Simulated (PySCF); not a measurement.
A molecule has these computed properties:

- mean static polarisability (ωB97X/def2-TZVPD, PySCF; gas phase, geometry B3LYP-D3(BJ)/def2-SVP): 60.8 bohr³
- orbital gap (ωB97X/def2-TZVPD, PySCF; gas phase, geometry B3LYP-D3(BJ)/def2-SVP): 10.71 eV
- highest occupied level (PBE/def2-TZVPD, PySCF; gas phase, geometry B3LYP-D3(BJ)/def2-SVP): -5.79 eV
- mean static polarisability (PBE/def2-TZVPD, PySCF; gas phase, geometry B3LYP-D3(BJ)/def2-SVP): 65.4 bohr³
- orbital gap (PBE/def2-TZVPD, PySCF; gas phase, geometry B3LYP-D3(BJ)/def2-SVP): 5.01 eV
- highest occupied level (ωB97X/def2-TZVPD, PySCF; gas phase, geometry B3LYP-D3(BJ)/def2-SVP): -9.10 eV

Question: Identify it.
(A) C2H6O⁺ (dimethyl ether cation, SMILES of the neutral COC, charge +1, multiplicity 2)
(B) C2H6Cd (SMILES [CH3][Cd][CH3])
(C) CdClF (SMILES [F][Cd][Cl])
(D) HCdCl (SMILES [Cl][CdH])

Answer: B, C2H6Cd (SMILES [CH3][Cd][CH3]). The others differ: CdClF (SMILES [F][Cd][Cl]) has mean static polarisability 44.9 bohr³ (PBE/def2-TZVPD, PySCF; gas phase, geometry B3LYP-D3(BJ)/def2-TZVP) and highest occupied level -7.80 eV (PBE/def2-TZVPD, PySCF; gas phase, geometry B3LYP-D3(BJ)/def2-TZVP); HCdCl (SMILES [Cl][CdH]) has mean static polarisability 45.6 bohr³ (ωB97X/def2-TZVPD, PySCF; gas phase, geometry B3LYP-D3(BJ)/def2-TZVPD) and highest occupied level -11.02 eV (ωB97X/def2-TZVPD, PySCF; gas phase, geometry B3LYP-D3(BJ)/def2-TZVPD); C2H6O⁺ (dimethyl ether cation, charge +1, multiplicity 2) has mean static polarisability 33.4 bohr³ (PBE/def2-TZVPD, PySCF; gas phase, geometry ωB97X-D3(BJ)/def2-TZVP) and mean static polarisability 31.8 bohr³ (ωB97X/def2-TZVPD, PySCF; gas phase, geometry ωB97X-D3(BJ)/def2-TZVP).
